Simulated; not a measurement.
# How far each method lies from full CI for CHF$_{3}$, singlet

Geometry: MP2(full)/6-31G*, from the G2/97 set.

```xyz
5

C     0.0000    0.0000    0.3667
H     0.0000    0.0000    1.4552
F     0.0000    1.2582   -0.1030
F     1.0896   -0.6291   -0.1030
F    -1.0896   -0.6291   -0.1030
```

Basis STO-3G. Only valence electrons are correlated (noble-gas cores frozen), which leaves 26 electrons in 17 orbitals. R marks a restricted (for open shells ROHF) determinant. Active spaces: frontier = (8e, 8o) about the gap.

Full CI is exact within this basis and frozen core; it isn't the basis-set limit.

- UHF ⟨S²⟩: 0.000
- T1 diagnostic (RCCSD): 0.0086
- largest doubles amplitude (RCCSD): 0.044

```
                             level  E − E(full CI) (kJ/mol)  share of correlation (%)  wall time
                               RHF                    331.4                      0.00          –
                              RMP2                     80.6                     75.68          –
                              CISD                     22.4                     93.26      0.4 s
                             RCCSD                     12.2                     96.31          –
                          RCCSD(T)                      2.4                     99.29      0.3 s
                           BCCD(T)                      2.3                     99.31      0.3 s
                            RCCSDT                      0.1                     99.98          –
                            CISDTQ                      0.6                     99.82     0.89 s
                         RCCSDT(Q)                     -0.1                    100.03      1.2 s
                           RCCSDTQ                      0.0                    100.01       34 s
           CASSCF (frontier space)                    104.4                     68.49          –
           NEVPT2 (frontier space)                     29.0                     91.24        4 s
           MRCISD (frontier space)                      5.7                     98.29          –
         MRCISD+Q (frontier space)                      3.1                     99.06        5 s
MRCISD+Q(relaxed) (frontier space)                      1.0                     99.69      4.9 s
```

The correlation energy at full CI, counted from RHF, is -3.435 eV. That run took 7.5 s on 1 thread of AMD EPYC 7R13, shared host over 2,833,000 determinants.

Times hold each run's SCF and search for its determinant on a shared host, so for small cases they say little of a method's own cost; they ran on 1 thread of AMD EPYC 7R13.

The full-CI state has the irrep A' of Cs, in the program's axes (one component, if the state is degenerate).

Natural occupations of full CI about the gap: 1.994 1.984 1.973 1.968 1.968 0.038 0.036 0.036 0.024; effectively unpaired electrons, Σ n²(2−n)², 0.03.

Atomization energy (electronic, same basis, no zero-point term; atoms at the same level, unrestricted beside the R rows where the molecule is a closed shell, with restricted open-shell steps beyond CCSDT(Q)) at full CI: 1517.0 kJ/mol. Errors of other levels:

| level | error (kJ/mol) |
| --- | --- |
| RHF | -278.3 |
| RMP2 | -53.4 |
| CISD | -22.4 |
| RCCSD | -12.2 |
| RCCSD(T) | -2.4 |
| BCCD(T) | -2.3 |
| RCCSDT | -0.1 |
| CISDTQ | -0.6 |
| RCCSDT(Q) | 0.1 |
| RCCSDTQ | 0.0 |

This basis is far from its limit, so the value isn't to be set against a measured one. Truncated CI isn't size-consistent, which counts against it in atomization.
